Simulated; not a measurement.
in.yaml

```yaml
crystal:
  periodic: [false, false, false]
  atoms:
    - {symbol: Si, position_ang: [-1.845357, 0.000000, 0.000000]}
    - {symbol: H, position_ang: [-2.340229, 1.399708, 0.000001]}
    - {symbol: H, position_ang: [-2.340228, -0.699854, 1.212183]}
    - {symbol: H, position_ang: [-2.340229, -0.699854, -1.212182]}
    - {symbol: H, position_ang: [-0.242357, 0.000000, 0.000000]}
    - {symbol: S, position_ang: [1.844643, 0.000000, 0.000000]}
basis:
  gaussian: {orbitals: cc-pVDZ}
magnetization: {spin_polarized: false, initial_magnetization: 2}
correlation: {active_space: {ras: {orbitals: [6, 2, 38], electrons: 11, max_holes: 2, max_particles: 2}, fixed_orbitals: true}}
scf: {lower_state_search: light}
output: {forces: true}
```

```sh
$ dft run in.yaml --threads 1 --pin off --events-out ev --progress --plain --max-ram 2393MiB
```

(1) One thing in this input was set wrong on purpose, beside settings that are merely unusual. What is the gravest fault, and what does the program do?

Results:

(1) Electron count of the space is wrong. How the run ends: stopped by an error.
```
545 factors; integrals over basis functions are off by at most 1.5e-3 eV
mean field evaluation 1: about -18739.6427 eV, gradient 1.1e1 eV
mean field evaluation 2: about -18739.6446 eV, gradient 1.1e1 eV
mean field evaluation 4: about -18740.9721 eV, gradient 1.2e0 eV
mean field evaluation 8: about -18740.9877 eV, gradient 1.6e-4 eV
mean field evaluation 16: about -18740.9877 eV, gradient 2.4e-7 eV
mean field evaluation 32: about -18740.9877 eV, gradient 1.3e-5 eV
mean field evaluation 64: about -18740.9877 eV, gradient 1.4e-3 eV
mean field evaluation 96: about -18740.9877 eV, gradient 6.9e-2 eV
mean field -18740.98772968 eV, -688.7185959681 hartree, gradient 2.8e-6 eV, S^2 2.000000; 8 other end points of the search recorded, 0 dependent functions left out
reference -18740.98772968 eV, -688.7185959681 hartree; 18, 16 occupied and 38, 40 virtual orbitals, 545 factors
Error: 11 electrons in 46 orbitals form no window around the highest filled level of the reference
```

Run time: the calculation behind this (6 atoms in its input) lasted 2.1 s of wall time on one thread of Arm Neoverse V2. The host was shared, so the time is rough. The program was a development build.
